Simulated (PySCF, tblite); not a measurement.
# C3H12F2O3, a solvent cluster as drawn: infrared bands, NMR shifts, interaction energy and core binding energies, part 2 of 4

tblite 0.8.0 and PySCF 2.14.0. Atoms count from 0, parts from 1.

## 5. Counterpoise and decomposition: PBE0-D3(BJ)/def2-SVP

The job: settings as JSON, then the geometry in Å.

```
{"job": {"kind": "inter", "xc": "PBE0", "basis": "def2-SVP", "disp": "d3bj", "pairs": true}, "charge": 0, "multiplicity": 1, "parts": [{"atoms": "0-1", "charge": 0, "multiplicity": 1}, {"atoms": "2-7", "charge": 0, "multiplicity": 1}, {"atoms": "8-13", "charge": 0, "multiplicity": 1}, {"atoms": "14-19", "charge": 0, "multiplicity": 1}]}
F      0.336176     0.328700    -0.111997
F     -0.871498    -0.377193    -0.133466
C     -0.566600     2.334800    -3.218642
O     -1.258292     1.907767    -2.080922
H     -1.105862     3.130680    -3.747754
H     -0.381939     1.507464    -3.916856
H      0.394568     2.725787    -2.885548
H     -2.138204     1.591442    -2.357889
C     -3.661547    -0.458901    -3.230234
O     -3.581491     0.941494    -3.345434
H     -2.751916    -0.944853    -3.599067
H     -4.523205    -0.857226    -3.774864
H     -3.775992    -0.684586    -2.170998
H     -3.479473     1.173395    -4.284395
C     -2.628578     0.694393    -7.081986
O     -2.885500     1.592838    -6.024970
H     -1.685723     0.158825    -6.932558
H     -2.599616     1.209730    -8.046080
H     -3.448297    -0.021513    -7.088028
H     -2.191137     2.260082    -6.000607
```

Method: PBE0-D3(BJ)/def2-SVP interaction energy, counterpoise and uncorrected, gas phase.

Standard output:

```text
part 1, own basis, geometry of the cluster
coarse grid: 2176 points
cycle   1  E = -199.1241403941  dE =  3.230e-02  |g| = 2.435e-01  |ddm| = 1.408e+00
cycle   2  E = -199.1306345727  dE = -6.494e-03  |g| = 1.042e-01  |ddm| = 1.594e-01
cycle   3  E = -199.1320653645  dE = -1.431e-03  |g| = 4.042e-03  |ddm| = 4.725e-02
cycle   4  E = -199.1320672346  dE = -1.870e-06  |g| = 2.147e-03  |ddm| = 3.183e-03
final grid: 23208 points
cycle   5  E = -199.1552879347  dE = -1.455e-06  |g| = 1.502e-03  |ddm| = 2.860e-03
cycle   6  E = -199.1552880631  dE = -1.284e-07  |g| = 1.178e-03  |ddm| = 1.626e-03
cycle   7  E = -199.1552882773  dE = -2.142e-07  |g| = 1.327e-05  |ddm| = 7.079e-04
cycle   8  E = -199.1552882773  dE = -3.658e-11  |g| = 2.340e-06  |ddm| = 1.221e-05
converged SCF energy = -199.1552882773

part 2, own basis, geometry of the cluster
coarse grid: 4656 points
cycle   1  E = -115.4150593132  dE =  6.799e-02  |g| = 5.698e-01  |ddm| = 2.150e+00
cycle   2  E = -115.3668921157  dE =  4.817e-02  |g| = 7.690e-01  |ddm| = 1.019e+00
cycle   3  E = -115.4767547387  dE = -1.099e-01  |g| = 3.940e-02  |ddm| = 6.085e-01
cycle   4  E = -115.4770228879  dE = -2.681e-04  |g| = 1.553e-02  |ddm| = 3.597e-02
cycle   5  E = -115.4770794626  dE = -5.657e-05  |g| = 3.626e-03  |ddm| = 1.507e-02
cycle   6  E = -115.4770824065  dE = -2.944e-06  |g| = 1.921e-04  |ddm| = 2.816e-03
final grid: 43904 points
cycle   7  E = -115.4980926294  dE = -1.024e-05  |g| = 6.391e-03  |ddm| = 1.291e-02
cycle   8  E = -115.4980876379  dE =  4.992e-06  |g| = 8.228e-03  |ddm| = 9.707e-03
cycle   9  E = -115.4981011789  dE = -1.354e-05  |g| = 5.589e-04  |ddm| = 5.465e-03
cycle  10  E = -115.4981012461  dE = -6.717e-08  |g| = 6.830e-05  |ddm| = 5.092e-04
cycle  11  E = -115.4981012470  dE = -9.316e-10  |g| = 8.660e-06  |ddm| = 5.264e-05
converged SCF energy = -115.4981012470

part 3, own basis, geometry of the cluster
coarse grid: 4656 points
cycle   1  E = -115.4144132456  dE =  6.075e-02  |g| = 5.711e-01  |ddm| = 2.148e+00
cycle   2  E = -115.3656405043  dE =  4.877e-02  |g| = 7.718e-01  |ddm| = 1.019e+00
cycle   3  E = -115.4763161681  dE = -1.107e-01  |g| = 4.023e-02  |ddm| = 6.089e-01
cycle   4  E = -115.4765974313  dE = -2.813e-04  |g| = 1.603e-02  |ddm| = 3.715e-02
cycle   5  E = -115.4766580757  dE = -6.064e-05  |g| = 3.563e-03  |ddm| = 1.541e-02
cycle   6  E = -115.4766609063  dE = -2.831e-06  |g| = 1.892e-04  |ddm| = 2.758e-03
final grid: 43904 points
cycle   7  E = -115.4979767068  dE = -9.975e-06  |g| = 6.576e-03  |ddm| = 1.275e-02
cycle   8  E = -115.4979712059  dE =  5.501e-06  |g| = 8.529e-03  |ddm| = 1.003e-02
cycle   9  E = -115.4979857604  dE = -1.455e-05  |g| = 5.781e-04  |ddm| = 5.661e-03
cycle  10  E = -115.4979858324  dE = -7.204e-08  |g| = 6.507e-05  |ddm| = 5.214e-04
cycle  11  E = -115.4979858333  dE = -8.439e-10  |g| = 8.159e-06  |ddm| = 4.969e-05
converged SCF energy = -115.4979858333

part 4, own basis, geometry of the cluster
coarse grid: 4656 points
cycle   1  E = -115.4144629403  dE =  6.294e-02  |g| = 5.720e-01  |ddm| = 2.149e+00
cycle   2  E = -115.3664005529  dE =  4.806e-02  |g| = 7.700e-01  |ddm| = 1.016e+00
cycle   3  E = -115.4763088077  dE = -1.099e-01  |g| = 4.047e-02  |ddm| = 6.062e-01
cycle   4  E = -115.4765946454  dE = -2.858e-04  |g| = 1.618e-02  |ddm| = 3.758e-02
cycle   5  E = -115.4766566383  dE = -6.199e-05  |g| = 3.507e-03  |ddm| = 1.550e-02
cycle   6  E = -115.4766593731  dE = -2.735e-06  |g| = 1.847e-04  |ddm| = 2.709e-03
final grid: 43904 points
cycle   7  E = -115.4979725113  dE = -9.575e-06  |g| = 6.739e-03  |ddm| = 1.314e-02
cycle   8  E = -115.4979665620  dE =  5.949e-06  |g| = 8.793e-03  |ddm| = 1.025e-02
cycle   9  E = -115.4979819523  dE = -1.539e-05  |g| = 5.683e-04  |ddm| = 5.815e-03
cycle  10  E = -115.4979820223  dE = -6.997e-08  |g| = 6.752e-05  |ddm| = 5.173e-04
cycle  11  E = -115.4979820232  dE = -9.132e-10  |g| = 8.686e-06  |ddm| = 5.227e-05
converged SCF energy = -115.4979820232

part 1, own basis, relaxed alone
coarse grid: 2176 points
cycle   1  E = -199.1248805653  dE =  2.750e-02  |g| = 2.417e-01  |ddm| = 1.405e+00
cycle   2  E = -199.1312770359  dE = -6.396e-03  |g| = 1.034e-01  |ddm| = 1.578e-01
cycle   3  E = -199.1326880464  dE = -1.411e-03  |g| = 4.011e-03  |ddm| = 4.687e-02
cycle   4  E = -199.1326899079  dE = -1.862e-06  |g| = 2.094e-03  |ddm| = 3.119e-03
final grid: 23208 points
cycle   5  E = -199.1551471807  dE = -1.287e-06  |g| = 1.535e-03  |ddm| = 2.728e-03
cycle   6  E = -199.1551473153  dE = -1.346e-07  |g| = 1.208e-03  |ddm| = 1.644e-03
cycle   7  E = -199.1551475398  dE = -2.245e-07  |g| = 1.626e-05  |ddm| = 7.184e-04
cycle   8  E = -199.1551475399  dE = -3.337e-11  |g| = 4.785e-06  |ddm| = 1.187e-05
converged SCF energy = -199.1551475399

part 2, own basis, relaxed alone
coarse grid: 4656 points
cycle   1  E = -115.4147318979  dE =  6.787e-02  |g| = 5.713e-01  |ddm| = 2.151e+00
cycle   2  E = -115.3671667743  dE =  4.757e-02  |g| = 7.680e-01  |ddm| = 1.016e+00
cycle   3  E = -115.4764302429  dE = -1.093e-01  |g| = 4.011e-02  |ddm| = 6.059e-01
cycle   4  E = -115.4767102924  dE = -2.800e-04  |g| = 1.594e-02  |ddm| = 3.704e-02
cycle   5  E = -115.4767703163  dE = -6.002e-05  |g| = 3.533e-03  |ddm| = 1.533e-02
cycle   6  E = -115.4767730975  dE = -2.781e-06  |g| = 1.854e-04  |ddm| = 2.733e-03
final grid: 43904 points
cycle   7  E = -115.4981253731  dE = -1.064e-05  |g| = 6.649e-03  |ddm| = 1.323e-02
cycle   8  E = -115.4981197606  dE =  5.613e-06  |g| = 8.621e-03  |ddm| = 1.009e-02
cycle   9  E = -115.4981345810  dE = -1.482e-05  |g| = 5.638e-04  |ddm| = 5.710e-03
cycle  10  E = -115.4981346495  dE = -6.856e-08  |g| = 7.092e-05  |ddm| = 5.183e-04
cycle  11  E = -115.4981346505  dE = -1.016e-09  |g| = 8.355e-06  |ddm| = 5.351e-05
cycle  12  E = -115.4981346505  dE = -1.450e-11  |g| = 9.796e-07  |ddm| = 9.261e-06
converged SCF energy = -115.4981346505

part 3, own basis, relaxed alone: E = -115.4981346505 (as before)

part 4, own basis, relaxed alone: E = -115.4981346505 (as before)

cluster
final grid: 154920 points
cycle   1  E = -545.6789141608  dE = -2.355e-02  |g| = 3.380e-02  |ddm| = 6.628e-01
cycle   2  E = -545.6792004965  dE = -2.863e-04  |g| = 3.062e-02  |ddm| = 7.778e-02
cycle   3  E = -545.6793550871  dE = -1.546e-04  |g| = 1.140e-02  |ddm| = 2.754e-02
cycle   4  E = -545.6793722652  dE = -1.718e-05  |g| = 6.113e-03  |ddm| = 9.437e-03
cycle   5  E = -545.6793782941  dE = -6.029e-06  |g| = 1.804e-03  |ddm| = 4.471e-03
cycle   6  E = -545.6793788584  dE = -5.644e-07  |g| = 3.154e-04  |ddm| = 1.283e-03
cycle   7  E = -545.6793788807  dE = -2.226e-08  |g| = 4.817e-05  |ddm| = 2.678e-04
cycle   8  E = -545.6793788812  dE = -4.931e-10  |g| = 2.106e-05  |ddm| = 5.460e-05
converged SCF energy = -545.6793788812

part 1 in the basis of the cluster
final grid: 154920 points
cycle   1  E = -199.1564736154  dE = -1.187e-03  |g| = 4.751e-03  |ddm| = 1.241e-01
cycle   2  E = -199.1564814160  dE = -7.801e-06  |g| = 2.399e-03  |ddm| = 8.586e-03
cycle   3  E = -199.1564821391  dE = -7.230e-07  |g| = 1.181e-03  |ddm| = 2.060e-03
cycle   4  E = -199.1564822375  dE = -9.844e-08  |g| = 8.926e-04  |ddm| = 9.962e-04
cycle   5  E = -199.1564823693  dE = -1.318e-07  |g| = 7.256e-06  |ddm| = 4.648e-04
cycle   6  E = -199.1564823693  dE = -3.598e-11  |g| = 3.140e-06  |ddm| = 1.674e-05
converged SCF energy = -199.1564823693

part 2 in the basis of the cluster
final grid: 154920 points
cycle   1  E = -115.5002753872  dE = -2.178e-03  |g| = 8.601e-03  |ddm| = 1.835e-01
cycle   2  E = -115.5002820279  dE = -6.641e-06  |g| = 9.739e-03  |ddm| = 1.828e-02
cycle   3  E = -115.5002992179  dE = -1.719e-05  |g| = 1.222e-03  |ddm| = 7.227e-03
cycle   4  E = -115.5002994836  dE = -2.657e-07  |g| = 4.021e-04  |ddm| = 1.186e-03
cycle   5  E = -115.5002995235  dE = -3.991e-08  |g| = 3.030e-05  |ddm| = 3.495e-04
cycle   6  E = -115.5002995237  dE = -2.228e-10  |g| = 4.366e-06  |ddm| = 3.408e-05
converged SCF energy = -115.5002995237

part 3 in the basis of the cluster
final grid: 154920 points
cycle   1  E = -115.5023484017  dE = -4.360e-03  |g| = 1.941e-02  |ddm| = 2.884e-01
cycle   2  E = -115.5023581287  dE = -9.727e-06  |g| = 2.333e-02  |ddm| = 3.798e-02
cycle   3  E = -115.5024582180  dE = -1.001e-04  |g| = 2.608e-03  |ddm| = 1.748e-02
cycle   4  E = -115.5024595266  dE = -1.309e-06  |g| = 9.299e-04  |ddm| = 2.845e-03
cycle   5  E = -115.5024597429  dE = -2.163e-07  |g| = 7.990e-05  |ddm| = 8.401e-04
cycle   6  E = -115.5024597445  dE = -1.623e-09  |g| = 1.322e-05  |ddm| = 9.412e-05
cycle   7  E = -115.5024597446  dE = -4.792e-11  |g| = 1.285e-06  |ddm| = 1.649e-05
converged SCF energy = -115.5024597446

part 4 in the basis of the cluster
final grid: 154920 points
cycle   1  E = -115.5019694867  dE = -3.989e-03  |g| = 1.815e-02  |ddm| = 3.019e-01
cycle   2  E = -115.5019851180  dE = -1.563e-05  |g| = 2.133e-02  |ddm| = 3.652e-02
cycle   3  E = -115.5020686495  dE = -8.353e-05  |g| = 2.558e-03  |ddm| = 1.670e-02
cycle   4  E = -115.5020698766  dE = -1.227e-06  |g| = 9.295e-04  |ddm| = 2.848e-03
cycle   5  E = -115.5020700922  dE = -2.156e-07  |g| = 5.451e-05  |ddm| = 8.122e-04
cycle   6  E = -115.5020700930  dE = -8.198e-10  |g| = 1.177e-05  |ddm| = 7.558e-05
converged SCF energy = -115.5020700930

parts 1 and 2 in the basis of the cluster
final grid: 154920 points
cycle   1  E = -314.6558578255  dE = -2.973e-03  |g| = 1.282e-02  |ddm| = 2.314e-01
cycle   2  E = -314.6558227283  dE =  3.510e-05  |g| = 2.057e-02  |ddm| = 2.381e-02
cycle   3  E = -314.6558922128  dE = -6.948e-05  |g| = 3.836e-03  |ddm| = 1.251e-02
cycle   4  E = -314.6558942977  dE = -2.085e-06  |g| = 1.464e-03  |ddm| = 2.793e-03
cycle   5  E = -314.6558946679  dE = -3.702e-07  |g| = 3.042e-04  |ddm| = 1.105e-03
cycle   6  E = -314.6558946841  dE = -1.613e-08  |g| = 6.047e-05  |ddm| = 2.214e-04
cycle   7  E = -314.6558946849  dE = -8.013e-10  |g| = 1.232e-05  |ddm| = 5.208e-05
converged SCF energy = -314.6558946849

parts 1 and 3 in the basis of the cluster
final grid: 154920 points
cycle   1  E = -314.6588034276  dE = -5.556e-03  |g| = 2.011e-02  |ddm| = 3.183e-01
cycle   2  E = -314.6588189046  dE = -1.548e-05  |g| = 2.367e-02  |ddm| = 3.896e-02
cycle   3  E = -314.6589213943  dE = -1.025e-04  |g| = 2.994e-03  |ddm| = 1.791e-02
cycle   4  E = -314.6589229110  dE = -1.517e-06  |g| = 1.368e-03  |ddm| = 3.017e-03
cycle   5  E = -314.6589232411  dE = -3.301e-07  |g| = 5.290e-04  |ddm| = 1.082e-03
cycle   6  E = -314.6589232865  dE = -4.542e-08  |g| = 8.686e-05  |ddm| = 3.162e-04
cycle   7  E = -314.6589232880  dE = -1.505e-09  |g| = 2.000e-05  |ddm| = 7.580e-05
cycle   8  E = -314.6589232881  dE = -8.799e-11  |g| = 4.127e-06  |ddm| = 1.976e-05
converged SCF energy = -314.6589232881

parts 1 and 4 in the basis of the cluster
final grid: 154920 points
cycle   1  E = -314.6584342776  dE = -5.169e-03  |g| = 1.892e-02  |ddm| = 3.264e-01
cycle   2  E = -314.6584536098  dE = -1.933e-05  |g| = 2.213e-02  |ddm| = 3.766e-02
cycle   3  E = -314.6585418214  dE = -8.821e-05  |g| = 3.648e-03  |ddm| = 1.727e-02
cycle   4  E = -314.6585427722  dE = -9.508e-07  |g| = 3.065e-03  |ddm| = 3.625e-03
cycle   5  E = -314.6585443429  dE = -1.571e-06  |g| = 5.089e-04  |ddm| = 1.855e-03
cycle   6  E = -314.6585443922  dE = -4.927e-08  |g| = 5.224e-05  |ddm| = 3.598e-04
cycle   7  E = -314.6585443928  dE = -6.616e-10  |g| = 1.867e-05  |ddm| = 6.202e-05
converged SCF energy = -314.6585443928

parts 2 and 3 in the basis of the cluster
final grid: 154920 points
cycle   1  E = -231.0102512983  dE = -1.194e-02  |g| = 2.690e-02  |ddm| = 4.698e-01
cycle   2  E = -231.0103342572  dE = -8.296e-05  |g| = 2.848e-02  |ddm| = 5.676e-02
cycle   3  E = -231.0104797213  dE = -1.455e-04  |g| = 5.420e-03  |ddm| = 2.289e-02
cycle   4  E = -231.0104852111  dE = -5.490e-06  |g| = 1.360e-03  |ddm| = 5.166e-03
cycle   5  E = -231.0104856015  dE = -3.904e-07  |g| = 5.304e-04  |ddm| = 1.553e-03
cycle   6  E = -231.0104856609  dE = -5.938e-08  |g| = 7.831e-05  |ddm| = 4.266e-04
cycle   7  E = -231.0104856619  dE = -1.025e-09  |g| = 3.575e-05  |ddm| = 8.262e-05
cycle   8  E = -231.0104856622  dE = -2.556e-10  |g| = 3.331e-06  |ddm| = 2.863e-05
converged SCF energy = -231.0104856622

parts 2 and 4 in the basis of the cluster
final grid: 154920 points
cycle   1  E = -231.0035241374  dE = -6.621e-03  |g| = 2.045e-02  |ddm| = 3.781e-01
cycle   2  E = -231.0035485833  dE = -2.445e-05  |g| = 2.363e-02  |ddm| = 4.221e-02
cycle   3  E = -231.0036513422  dE = -1.028e-04  |g| = 2.966e-03  |ddm| = 1.867e-02
cycle   4  E = -231.0036529110  dE = -1.569e-06  |g| = 1.126e-03  |ddm| = 3.194e-03
cycle   5  E = -231.0036532202  dE = -3.092e-07  |g| = 1.604e-04  |ddm| = 1.041e-03
cycle   6  E = -231.0036532261  dE = -5.922e-09  |g| = 3.085e-05  |ddm| = 1.479e-04
cycle   7  E = -231.0036532262  dE = -1.139e-10  |g| = 2.113e-05  |ddm| = 3.603e-05
converged SCF energy = -231.0036532262

parts 3 and 4 in the basis of the cluster
final grid: 154920 points
cycle   1  E = -231.0128757620  dE = -1.340e-02  |g| = 2.581e-02  |ddm| = 4.998e-01
cycle   2  E = -231.0130426824  dE = -1.669e-04  |g| = 2.358e-02  |ddm| = 5.856e-02
cycle   3  E = -231.0131436098  dE = -1.009e-04  |g| = 6.170e-03  |ddm| = 2.128e-02
cycle   4  E = -231.0131507406  dE = -7.131e-06  |g| = 1.488e-03  |ddm| = 5.620e-03
cycle   5  E = -231.0131512414  dE = -5.008e-07  |g| = 4.746e-04  |ddm| = 1.630e-03
cycle   6  E = -231.0131512954  dE = -5.410e-08  |g| = 3.975e-05  |ddm| = 3.961e-04
cycle   7  E = -231.0131512956  dE = -1.680e-10  |g| = 3.313e-05  |ddm| = 5.625e-05
cycle   8  E = -231.0131512958  dE = -2.036e-10  |g| = 3.203e-06  |ddm| = 2.470e-05
converged SCF energy = -231.0131512958

Interaction energy (kcal/mol)
  counterpoise      -14.150
  uncorrected       -21.654
  dispersion part    -2.813
  deformation         0.122
  binding           -14.028

Decomposition of the uncorrected value (kcal/mol)
  electrostatic     -16.954
  Pauli              13.182
  orbital           -15.070
  dispersion         -2.813

Charge of each part in the cluster: 0.000 -0.030 0.004 0.026

Pairs (kcal/mol): 1-2 0.223, 1-3 -0.111, 1-4 -0.004, 2-3 -5.829, 2-4 -1.330, 3-4 -6.252
  two-body sum -13.303, many-body rest -0.847
```

It took 86 s on 1 thread of Arm Neoverse V1, shared host; peak memory 0.61 GiB.

Contacts at this geometry (a selection, picked against the atoms' radii; other short pairs can be missing):

```tsv
atoms	distance (Å)	kind (by distance and angle)	angle (°)
H7···O9	1.87	hydrogen bond	164
H13···O15	1.89	hydrogen bond	168
```

The decomposition goes in steps from the parts' own densities: electrostatics between them unchanged, then the rise on making their orbitals orthogonal (called Pauli here; it holds the exchange-correlation between the parts too, so it can be small or negative at long range), then orbital relaxation, then the dispersion term. Charges of the parts share the cluster's density out in proportion to the parts' own densities.

The SCF energies in the log hold no dispersion term; the tabulated energies do.

The parts:

```tsv
part	SMILES	deformation (kcal/mol)	HOMO alone (eV)	charge in the cluster (e)
1	FF	-0.09	-11.42	0.000
2	CO	0.02	-7.54	-0.030
3	CO	0.09	-7.54	0.004
4	CO	0.10	-7.54	0.026
```

A deformation below zero shows that the part was relaxed at another level.

(Continued in part 3 of 4.)
